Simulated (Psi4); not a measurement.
# USVWN5/cc-pVTZ run of BH2O (SMILES [BH]O)

Aim: the vertical ionisation energy of BH2O at USVWN5/cc-pVTZ, from 2 runs. 

The results are computed with Psi4 1.11.

6 further runs of the same task are left out: 4 that didn't finish, 2 set aside as unsound or not needed.

### Step 1. The molecule

BH2O: 4 atoms, total charge 0, spin state doublet. As SMILES, `[BH]O`. Geometry: relaxed at PBE0-D4/def2-TZVP.

Bond lengths: B1–O2 1.333 Å, B1–H3 1.201 Å, O2–H4 0.961 Å. Angles: B1–O2–H4 114.6°, O2–B1–H3 121.0°.

### Step 2. Energy and forces at USVWN5/cc-pVTZ

bh2o.dat reads:

```
memory 1600 mb

molecule {
  0 2
  B     -0.006100    -0.485500     0.388300
  O      0.119700     0.544500    -0.448600
  H     -1.064200    -1.032400     0.540300
  H      1.006100     0.913200    -0.500300
  symmetry c1
}

set globals {
  basis cc-pVTZ
  reference uks
  puream true
  e_convergence 1e-09
  d_convergence 1e-08
  scf_type pk
  dft_radial_points 99
  dft_spherical_points 590
  maxiter 200
}

e, wfn = gradient('scf', dft_functional={"name": "SVWN5", "x_functionals": {"LDA_X": {}}, "c_functionals": {"LDA_C_VWN": {}}}, return_wfn=True)
oeprop(wfn, 'MAYER_INDICES', 'LOWDIN_CHARGES', 'WIBERG_LOWDIN_INDICES')
```

Launch:

```console
$ psi4 -i bh2o.dat -o bh2o.out -n 1
```

bh2o.out:

```text
[...]
  Running in c1 symmetry.
[...]
  Nuclear repulsion =   25.941696431051930
[...]
  Multiplicity = 2
[...]
  Nalpha       = 8
  Nbeta        = 7
[...]
    Number of basis functions: 88
[...]
   @UKS iter   1:  -100.23147502967883   -2.32431e-01   8.31500e-03 DIIS/ADIIS
[...]
   @UKS iter  11:  -100.43489905204737   -2.44427e-12   2.84531e-09 DIIS
[...]
   @S^2 Observed:                7.516160137E-01
[...]
    Orbital Energies [Eh]
    ---------------------
    Alpha Occupied:
       1A    -18.660417     2A     -6.474682     3A     -0.970636
       4A     -0.546903     5A     -0.393520     6A     -0.370023
       7A     -0.357108     8A     -0.154325
    Alpha Virtual:
       9A     -0.068048    10A     -0.001646    11A      0.102572
      12A      0.116134    13A      0.151385    14A      0.164084
      15A      0.187526    16A      0.305757    17A      0.325806
      18A      0.332932    19A      0.387317    20A      0.420380
      21A      0.462142    22A      0.508643    23A      0.566356
      24A      0.571176    25A      0.695605    26A      0.699569
[...]
  @UKS Final Energy:  -100.43489905204737
   => Energetics <=
    Nuclear Repulsion Energy =             25.9416964310519305
    One-Electron Energy =                -188.5950748560516104
    Two-Electron Energy =                  74.6837291069330433
    DFT Exchange-Correlation Energy =     -12.4652497339807216
    Empirical Dispersion Energy =           0.0000000000000000
    VV10 Nonlocal Energy =                  0.0000000000000000
    Total Energy =                       -100.4348990520473706
[...]
 Multipole Moments:
 ------------------------------------------------------------------------------------
     Multipole            Electronic (a.u.)      Nuclear  (a.u.)        Total (a.u.)
 ------------------------------------------------------------------------------------
 L = 1.  Multiply by 2.5417464519 to convert [e a0] to [Debye]
 Dipole X            :          0.5146929           -0.1051617            0.4095313
 Dipole Y            :          0.1412394            0.2503438            0.3915832
 Dipole Z            :          0.0320530           -0.2436892           -0.2116362
 Magnitude           :                                                    0.6048497
[...]
  -Total Gradient:
     Atom            X                  Y                   Z
    ------   -----------------  -----------------  -----------------
       1       -0.004827507355    -0.004847325940     0.002694812054
       2        0.011669608873     0.008230153032    -0.003539804032
       3        0.004152437070     0.001563183206    -0.000106725822
       4       -0.010994788298    -0.004951037950     0.000955911037
[...]
```

It took 24 s on 1 thread of Intel Xeon at 2.70GHz, shared host; peak memory 0.49 GiB.

### Step 3. The singlet cation: the energy at SVWN5/cc-pVTZ

calc.py reads:

```python
import psi4

psi4.set_memory('1600 MB')
psi4.set_num_threads(1)
psi4.core.set_output_file('output.dat', False)

geom = psi4.geometry("""
1 1
B     -0.01152733    -0.91746203     0.73378065
O      0.22620022     1.02895587    -0.84773114
H     -2.01104654    -1.95095325     1.02101903
H      1.90125345     1.72569790    -0.94542998
units au
symmetry c1
no_reorient
no_com
""")

options = {'basis': 'cc-pVTZ', 'puream': True, 'e_convergence': 1e-09, 'd_convergence': 1e-08, 'scf_type': 'pk', 'dft_radial_points': 99, 'dft_spherical_points': 590}
psi4.set_options(options)

result, w = psi4.energy("scf", dft_functional={"name": "SVWN5", "x_functionals": {"LDA_X": {}}, "c_functionals": {"LDA_C_VWN": {}}}, molecule=geom, return_wfn=True)
psi4.oeprop(w, "WIBERG_LOWDIN_INDICES", "QUADRUPOLE", "DIPOLE", title="SCF")
print('E =', round(result, 9))
```

Launch:

```console
$ python calc.py
```

output.dat:

```text
[...]
  Running in c1 symmetry.
[...]
  Nuclear repulsion =   25.941696505943401
[...]
  Multiplicity = 1
[...]
  Nalpha       = 7
  Nbeta        = 7
[...]
    Number of basis functions: 88
[...]
   @RKS iter   1:   -99.96686634890892    3.21775e-02   7.65555e-03 DIIS/ADIIS
[...]
   @RKS iter  11:  -100.12878867578206   -4.02167e-12   2.50926e-09 DIIS
[...]
    Orbital Energies [Eh]
    ---------------------
    Doubly Occupied:
       1A    -18.984233     2A     -6.864368     3A     -1.279679
       4A     -0.849588     5A     -0.698721     6A     -0.678689
       7A     -0.657324
[...]
  @RKS Final Energy:  -100.12878867578206
   => Energetics <=
    Nuclear Repulsion Energy =             25.9416965059434013
    One-Electron Energy =                -183.8236368041741571
    Two-Electron Energy =                  69.8942431377972326
    DFT Exchange-Correlation Energy =     -12.1410915153485544
    Empirical Dispersion Energy =           0.0000000000000000
    VV10 Nonlocal Energy =                  0.0000000000000000
    Total Energy =                       -100.1287886757820615
[...]
 Multipole Moments:
 ------------------------------------------------------------------------------------
     Multipole            Electronic (a.u.)      Nuclear  (a.u.)        Total (a.u.)
 ------------------------------------------------------------------------------------
 L = 1.  Multiply by 2.5417464519 to convert [e a0] to [Debye]
 Dipole X            :         -0.9226860            1.6421720            0.7194860
 Dipole Y            :         -3.7840255            3.4190815           -0.3649441
 Dipole Z            :          3.5176703           -3.0373568            0.4803135
 Magnitude           :                                                    0.9389065
 L = 2.  Multiply by 1.3450342976 to convert [e a0^2] to [Debye ang]
 Quadrupole XX       :        -12.6894812            8.0690696           -4.6204116
 Quadrupole XY       :         -7.3374691            9.1193267            1.7818576
[...]
```

On the terminal:

```text
E = -100.128788676
```

Run time: 13 s. Hardware: 1 thread of Intel Xeon at 2.70GHz, shared host; peak memory 0.48 GiB.

### Step 4. Outcome

Level: USVWN5/cc-pVTZ.

| quantity | value |
| --- | --- |
| doublet BH2O: total energy | -100.43490 Eh |
| doublet BH2O: dipole moment | 1.54 D |
| doublet BH2O: HOMO energy (highest over α and β) | -4.20 eV |
| doublet BH2O: LUMO energy (lowest over α and β) | -2.50 eV |
| doublet BH2O: ⟨S²⟩ | 0.752 |
| doublet BH2O: largest force on an atom | 0.757 eV/Å |
| singlet cation: total energy | -100.12879 Eh |
| singlet cation: HOMO energy | -17.89 eV |
| singlet cation: LUMO energy | -12.39 eV |
| singlet cation: HOMO–LUMO gap | 5.49 eV |
| vertical ionisation energy (to the singlet cation) | 8.330 eV |

The vertical ionisation energy comes to 8.33 eV (192 kcal/mol). The largest force (doublet BH2O) is 0.76 eV/Å: the shape isn't a stationary point for this species at this level. Only the singlet of the ionised species was computed; a triplet could lie lower.
